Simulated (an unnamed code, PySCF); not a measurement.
This PySCF input computes a CCSD(T)/cc-pVDZ energy:

```python
from pyscf import gto, scf, mp, cc as ccmod

mol = gto.M(
    atom='''
    C    -0.00000000   -0.00000000   -0.16250200
    H     0.00000000    0.00000000    0.97501202
    ''',
    basis='cc-pvdz',
    charge=1,
    spin=0,
    verbose=4,
)

mf = scf.RHF(mol)
mf.conv_tol = 1e-10
mf.max_cycle = 100
mf.kernel()
mp2 = mp.MP2(mf, frozen=1).run()
cc = ccmod.CCSD(mf, frozen=1)
cc.max_cycle = 100
cc.kernel()
et = cc.ccsd_t()
print(f'E(CCSD(T)) = {cc.e_tot + et:.9f}')
```

Question: Write the same calculation for the unnamed code and say what it gives.

Answer: 
Unnamed-code input:
```yaml
crystal:
  periodic: [false, false, false]
  atoms:
    - {symbol: C, position_ang: [-0.00000000, -0.00000000, -0.16250200]}
    - {symbol: H, position_ang: [0.00000000, 0.00000000, 0.97501202]}
basis:
  gaussian:
    orbitals: cc-pVDZ
total_charge: 1
magnetization: {spin_polarized: false}
correlation: {method: ccsd_t, electrons: outside_noble_gas}
```
It gives -38.00182 Eh, and PySCF -38.00182 Eh, a difference of 0.00 mEh, from the treatment of integrals.
